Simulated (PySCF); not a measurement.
# singlet O2F+: levels of theory compared

We compute a comparison of 3 runs (B3LYP/6-31G*, B2PLYP/def2-TZVPPD, SCS-MP2/def2-TZVPPD) of singlet O2F+. The job is set up through a Python script.

Program for the calculation: PySCF 2.14.0.

1 further run of the same task is left out (set aside as unsound or not needed).

### Step 1. The molecule

The species is O2F+ (3 atoms), meant as a singlet with charge +1. As SMILES of the parent species, `[O]OF`. The shape is that of a PBE0-D4/def2-TZVP optimisation. That shape belongs to the parent species and isn't relaxed for this state.

Bond lengths: O1–O2 1.181 Å. A long bond or contact: O2–F3 1.573 Å.

### Step 2. The energy at B3LYP/6-31G(d) (spherical functions) (run 1)

Input file input.py:

```python
from pyscf import gto, dft

mol = gto.M(
    atom='''
O    0.933400  -0.295440   0.482240
O    0.133270   0.497870   0.127930
F   -1.066650  -0.202430  -0.610160
''',
    max_memory=1860,
    charge=1,
    verbose=3,
    basis='6-31g*',
    spin=0,
)

mf = dft.RKS(mol)
mf.xc = 'b3lyp'
mf.conv_tol = 1e-10
mf.grids.level = 5
mf.kernel()
if not mf.converged:
    mf = mf.newton().run(mf.mo_coeff, mf.mo_occ)

etot = mf.e_tot
print(f'total energy: {etot:.8f} hartree')
```

Started as:

```bash
$ OMP_NUM_THREADS=1 python input.py
```

What it wrote:

```text
converged SCF energy = -249.581475629601
total energy: -249.58147563 hartree
```

Run time: 6.3 s. Hardware: 1 thread of Intel Xeon at 2.70GHz, shared host; peak memory 0.25 GiB.

### Step 3. A single-point energy at B2PLYP/def2-TZVPPD (run 2)

Input file geometry.xyz:

```xyz
3

O      0.933400    -0.295440     0.482240
O      0.133270     0.497870     0.127930
F     -1.066650    -0.202430    -0.610160
```

Input file input.py:

```python
from pyscf import gto, dft, mp

mol = gto.M(
    atom='geometry.xyz',
    charge=1,
    verbose=3,
    max_memory=1860,
    basis='def2-tzvppd',
)

mf = dft.RKS(mol, xc='0.53*HF + 0.47*B88, 0.73*LYP')
mf.grids.level = 5
mf.conv_tol = 1e-10
mf.kernel()
if not mf.converged:
    mf = mf.newton().run(mf.mo_coeff, mf.mo_occ)

pt = mp.MP2(mf, frozen=3).run()
e_final = mf.e_tot + 0.27 * pt.e_corr
print('PT2 part  %.8f' % (0.27 * pt.e_corr))
print('E(%s) = %.9f' % ('B2PLYP', e_final))
```

Started as:

```bash
$ OMP_NUM_THREADS=1 python input.py
```

What it wrote:

```text
converged SCF energy = -249.297780600977
E(RMP2) = -250.295440339612  E_corr = -0.997659738634429
E(SCS-RMP2) = -250.270074225787  E_corr = -0.972293624810265
PT2 part  -0.26936813
E(B2PLYP) = -249.567148730
```

Run time: 22 s. Hardware: 1 thread of Intel Xeon at 2.70GHz, shared host; peak memory 0.64 GiB.

### Step 4. The energy at SCS-MP2/def2-TZVPPD (run 3)

Input file calc.py:

```python
from pyscf import gto, mp

molecule = gto.Mole()
molecule.atom = [
    ('O', (0.933400, -0.295440, 0.482240)),
    ('O', (0.133270, 0.497870, 0.127930)),
    ('F', (-1.066650, -0.202430, -0.610160)),
]
molecule.basis = 'def2-tzvppd'
molecule.verbose = 3
molecule.charge = 1
molecule.max_memory = 1860
molecule.build()

mf = molecule.RHF()
mf.conv_tol = 1e-10
mf.kernel()
if not mf.converged:
    mf = mf.newton().run(mf.mo_coeff, mf.mo_occ)

pt = mp.MP2(mf, frozen=3).run()
etot = mf.e_tot + 1.2 * pt.e_corr_os + pt.e_corr_ss / 3
print(f'total energy: {etot:.8f} hartree')
```

Started as:

```bash
$ OMP_NUM_THREADS=1 python calc.py
```

What it wrote:

```text
converged SCF energy = -248.518722039259
E(RMP2) = -249.274008976958  E_corr = -0.755286937699514
E(SCS-RMP2) = -249.258859073294  E_corr = -0.740137034035131
total energy: -249.25885907 hartree
```

It took 5.7 s on 1 thread of Intel Xeon at 2.70GHz, shared host; peak memory 0.38 GiB.

### Step 5. Overview of the runs

```
run                               level  frozen core orbitals  integration grid  energy (Eh)  HOMO energy (eV)  LUMO energy (eV)  HOMO–LUMO gap (eV)  wall time
  1  B3LYP/6-31G* (spherical functions)                     –                 5  -249.581476            -20.50            -16.54                3.96      6.3 s
  2                  B2PLYP/def2-TZVPPD                     3                 5  -249.567149            -22.34            -14.27                8.08       22 s
  3                 SCS-MP2/def2-TZVPPD                     3                 –  -249.258859            -24.81            -10.36               14.44      5.7 s
```

### Step 6. What came out

```
                                          quantity          value
                               run 3: total energy  -249.25886 Eh
        run 3: HOMO energy (Hartree–Fock orbitals)      -24.81 eV
        run 3: LUMO energy (Hartree–Fock orbitals)      -10.36 eV
      run 3: HOMO–LUMO gap (Hartree–Fock orbitals)       14.44 eV
run 3: correlation energy (3 core orbitals frozen)     -740.1 mEh
```

What this shows: Totals of different functionals can't be ranked against each other. All runs together took 34 s, the longest 22 s.
